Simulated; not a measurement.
The input, for the program:

```yaml
crystal:
  periodic: [false, false, false]
  atoms:
    - {symbol: Ge, position_ang: [0.000000, -0.056997, -0.027033]}
    - {symbol: H, position_ang: [0.000000, 1.063853, -1.160521]}
    - {symbol: H, position_ang: [0.000000, 3.043797, 3.108756]}
basis:
  gaussian: {orbitals: def2-SVPD, point_charges: [{charge: 0.50, position_ang: [4.998, 0.564, 0.346]}]}
magnetization: {spin_polarized: false}
hamiltonian: {xc: {name: PBE0}}
correlation: {method: bccd, electrons: outside_noble_gas}
scf: {omitted_lower_state_checks: [cluster_reference]}
output: {forces: true}
```

```sh
$ dft run in.yaml --threads 1 --pin off --events-out ev --progress --plain --max-ram 2393MiB
```

Log:

```
these checks for a lower state are left out or cut short: cluster_reference
527 factors; integrals over basis functions are off by at most 1.3e-3 eV
mean field evaluation 1: about -56525.0452 eV, gradient 2.2e1 eV
mean field evaluation 2: about -56525.0465 eV, gradient 2.2e1 eV
mean field evaluation 4: about -56520.2892 eV, gradient 1.3e1 eV
mean field evaluation 8: about -56530.0760 eV, gradient 9.8e-1 eV
mean field evaluation 16: about -56530.0870 eV, gradient 2.6e-6 eV
mean field evaluation 32: about -56514.0436 eV, gradient 1.5e1 eV
mean field -56530.08702918 eV, -2077.4423808531 hartree, gradient 2.6e-6 eV, S^2 0.000000; 2 other end points of the search recorded, 0 dependent functions left out; unrestricted orbitals would lower it
14 core orbitals not correlated: weight in the atoms' cores, before any rotation towards them, 1.000 or more for the frozen orbitals, at most 0.000 for the correlated occupied ones
reference -56490.35281747 eV, -2075.9821755055 hartree; 3, 3 occupied and 37, 37 virtual orbitals, 527 factors
second order -4.41280029 eV of doubles, -0.29730726 eV of singles
cycle   1  -3.76034789 eV  change    -1.1e0 eV  update   1.4e-1
cycle   2  -4.36567400 eV  change   -6.1e-1 eV  update   1.1e-1
cycle   3  -4.75992066 eV  change   -3.9e-1 eV  update   9.2e-2
cycle   4  -5.04057219 eV  change   -2.8e-1 eV  update   7.6e-2
...
cycle 162  -5.95270114 eV  change    8.0e-6 eV  update   1.9e-5
cycle 163  -5.95261352 eV  change    8.8e-5 eV  update   9.7e-6
cycle 164  -5.95265602 eV  change   -4.3e-5 eV  update   1.4e-5
cycle 165  -5.95266084 eV  change   -4.8e-6 eV  update   1.1e-6
cycle 166  -5.95265977 eV  change    1.1e-6 eV  update   4.9e-7
cycle 167  -5.95266021 eV  change   -4.4e-7 eV  update   3.0e-7
cycle 168  -5.95266008 eV  change    1.2e-7 eV  update   1.4e-7
cycle 169  -5.95265999 eV  change    9.3e-8 eV  update   7.8e-8
cycle 170  -5.95266005 eV  change   -6.2e-8 eV  update   4.9e-8
cycle 171  -5.95266008 eV  change   -3.1e-8 eV  update   3.2e-8
WARN: these amplitudes may be one of several solutions (largest doubles amplitude 0.89, level shift 7.67 eV)
the calculation of the forces begins
Total energy: -56496.30547755 eV, -2076.2009317287 hartree
Atom 0 at     0.000000    -0.056997    -0.027033 Å, force     0.024183    -0.070682     0.105431 eV/Å
Atom 1 at     0.000000     1.063853    -1.160521 Å, force    -0.004092     0.088982    -0.089238 eV/Å
Atom 2 at     0.000000     3.043797     3.108756 Å, force     0.010076    -0.019886    -0.021190 eV/Å
Dipole moment:    -0.127093    -0.029548    -0.005360 e Å
Checks for a lower state left out: cluster_reference
```

Forces (eV/Å):
```
Ge   0.024 -0.071  0.105
H   -0.004  0.089 -0.089
H    0.010 -0.020 -0.021
```

Ran on 1 thread of Intel Xeon Platinum 8488C, shared host: 7 s wall, 0.19 GiB peak host memory.
